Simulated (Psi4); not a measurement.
CH5Si (SMILES C[SiH2-]), charge -1, singlet, at the geometry of the source list (a gas-phase anion, which may not be bound at this level). Base run: MP2/6-31G* (Psi4 1.11).

Here is a job for Psi4.
```
memory 2 GB

molecule {
-1 1
C     0.00000000    0.19874800   -0.78725300
Si    0.00000000    0.19874800    1.09291600
H     0.00000000   -0.82101400   -1.17915000
H    -0.88314000    0.70862900   -1.17915000
H     0.88314000    0.70862900   -1.17915000
H    -1.20484400   -0.49686900    1.61589500
H     1.20484400   -0.49686900    1.61589500
}

set {
  basis 6-31g*
}

energy('mp2')
print_variables()
```

The base run was repeated with changes; each row names its change, and settings that it needs were set with it.

| change | ΔE vs base (eV) | SCF-reference <S^2> | SCF cycles |
|---|---|---|---|
| base | 0.00 | 0.000 | 11 |
| charge = -1; multiplicity = 5 | … | … | 16 |
| charge = -2; multiplicity = 2 | 9.40 | 0.760 | 16 |
| charge = 0; multiplicity = 2 | … | … | 12 |
| charge = 0; multiplicity = 4 | 8.71 | 3.773 | 17 |
| charge = 1; multiplicity = 1 | 7.62 | 0.000 | 11 |
| charge = -1; multiplicity = 3 | 3.22 | 2.010 | 15 |
| reference = unrestricted | 0.00 | 0.000 | 11 |

**Question.** Fill in the missing entries.

**Answer.** 
- charge = -1; multiplicity = 5, ΔE vs base (eV): 12.09
- charge = -1; multiplicity = 5, SCF-reference <S^2>: 6.038
- charge = 0; multiplicity = 2, ΔE vs base (eV): -0.36
- charge = 0; multiplicity = 2, SCF-reference <S^2>: 0.753

Open shells are given as the SCF converged; they aren't shown to be the lowest states, and a large step between rows can be another state.

All states are at the same geometry, so the differences are vertical. It was not relaxed for the anion: the angles at Si are near tetrahedral, whereas silyl anions are more strongly pyramidal. Another spin state of an ion may lie lower. Anions depend strongly on diffuse functions, and one that lies above the neutral species isn't bound at this level and geometry. A row whose <S^2> is well above S(S+1) is a mixture of spin states.
